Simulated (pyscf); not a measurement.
PySCF, gas phase, ωB97X-D3(BJ)/def2-SVP geometries. Correlated levels are frozen-core, on RHF or UHF. ΔMP2 is the change of the MP2 total energy from the triple- to the quadruple-zeta basis.

SMILES: FC(=CC)F
```xyz
9

C     -1.3217    -0.7847    -0.5886
C      0.0638    -0.9657    -0.0387
C      1.1312    -1.2309    -0.7798
F      1.1299    -1.3730    -2.0942
F      2.3542    -1.3918    -0.3102
H     -1.3354    -0.8996    -1.6818
H     -2.0170    -1.5240    -0.1583
H     -1.7154     0.2156    -0.3449
H      0.2413    -0.8802     1.0365
```
Charge 0, spin multiplicity 1.

**Question.** What is the homolytic dissociation enthalpy (298 K, CCSD(T)/def2-TZVPP + ΔMP2(QZVPP)) of the C–C bond of H₃C–CH=C(F)–F (SMILES CC=C(F)F), to CH₃• + •HC=C(F)–F?

**Answer.** C–C to CH₃• + •HC=C(F)–F: 106.7 kcal/mol. The radicals are drawn with the spin at the cut bond; how far it spreads was not checked. Other isomers of •HC=C(F)–F were not searched in full and may lie lower. The CCSD(T) − MP2 part came from the unnamed code, without density fitting, on the same reference. A UHF reference is spin-contaminated (<S²> up to 0.92), which harms MP2 most.
